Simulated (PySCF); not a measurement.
Gas-phase reaction: AlF3 + H2 + 2 Cl2 ⇌ AlH2Cl + 3 ClF

Energies from PySCF (xtb for GFN2), thermal terms from the rigid-rotor harmonic-oscillator model, ideal gas at 1 bar. † marks an energy on the PBE0/def2-TZVP geometry and frequencies; other levels use their own. 6-31G* has spherical d functions here. All species are closed-shell singlets. AlH2Cl: computed as isolated molecules; such fragments, hydroxides, amides, oligomers or adducts are transient or little studied in the gas.

```json
[
 {"level": "GFN2-xTB", "ΔH°(298 K), kJ": "?"},
 {"level": "HF/6-31G*", "ΔH°(298 K), kJ": "879"},
 {"level": "HF/def2-TZVP†", "ΔH°(298 K), kJ": "918"},
 {"level": "PBE/def2-SVP", "ΔH°(298 K), kJ": "?"},
 {"level": "PBE/def2-TZVP†", "ΔH°(298 K), kJ": "857"},
 {"level": "LDA/def2-TZVP†", "ΔH°(298 K), kJ": "871"},
 {"level": "ωB97M-V/def2-TZVP†", "ΔH°(298 K), kJ": "?"},
 {"level": "ωB97X-V/def2-TZVP†", "ΔH°(298 K), kJ": "?"}
]
```

Problem. Some entries are withheld; supply them.

Solution. 
- GFN2-xTB, ΔH°(298 K), kJ: 723
- PBE/def2-SVP, ΔH°(298 K), kJ: 837
- ωB97M-V/def2-TZVP†, ΔH°(298 K), kJ: 887
- ωB97X-V/def2-TZVP†, ΔH°(298 K), kJ: 878
